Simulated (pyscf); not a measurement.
Optimised with ωB97X-D3(BJ)/def2-SVP in PySCF. MP2 and CC: frozen core, UHF for open shells. ΔMP2 is the change of the MP2 total energy from the triple- to the quadruple-zeta basis.

PBE/def2-TZVP puts the barrier of H₂S + GeH₂ [singlet] + HF → HS–GeH₃ + HF (multi-bond step; singlet surface; H–S, F–H broken, Ge–S, Ge–H, F–H formed) at -22.7 kcal/mol and the reaction energy at -49.3 kcal/mol, from the separated reactants. What do r²SCAN/def2-TZVP, ωB97M-D3(BJ)/def2-TZVP, CCSD(T)/def2-TZVPP + ΔMP2(QZVPP) give on the same structures?

r²SCAN: ΔE‡ = -22.1 kcal/mol, ΔE = -54.2 kcal/mol; ωB97M-D3(BJ): ΔE‡ = -8.3 kcal/mol, ΔE = -47.5 kcal/mol; CCSD(T): ΔE‡ = -7.1 kcal/mol, ΔE = -50.8 kcal/mol. PBE's barrier lies under all of them, by 0.6 to 15.6 kcal/mol. Its reaction energy lies among theirs. On the reactant side the descent ends in an adduct with a Ge–S contact, 28.5 kcal/mol under the separated species and 13.8 kcal/mol under the saddle at ωB97X-D3(BJ)/def2-TZVP. On the product side the descent ends in a complex, 6.6 kcal/mol under the separated species and 47.2 kcal/mol under the saddle at ωB97X-D3(BJ)/def2-TZVP. At PBE, r²SCAN, ωB97M-D3(BJ)/def2-TZVP, CCSD(T) the saddle lies under the separated reactants, which points to a path from their complex (located at ωB97X-D3(BJ) alone). What is counted as formed (Ge–S) is already present as a longer contact in the reactant adduct; forming that adduct is a step of its own. At ωB97X-D3(BJ)/def2-TZVP the barrier from the zero used here is -14.7 kcal/mol. This is the saddle that the search found; another between the same sides may lie lower. The CCSD(T) − MP2 part came from the unnamed code, without density fitting, on the same reference. The frozen core leaves the outer d or s,p core shells of the metals and heavy elements correlated in the MP2 and CC values, and def2-TZVPP describes them poorly, which can shift differences by a few kcal/mol. Elements up to Kr have no core potential and no relativistic terms here.
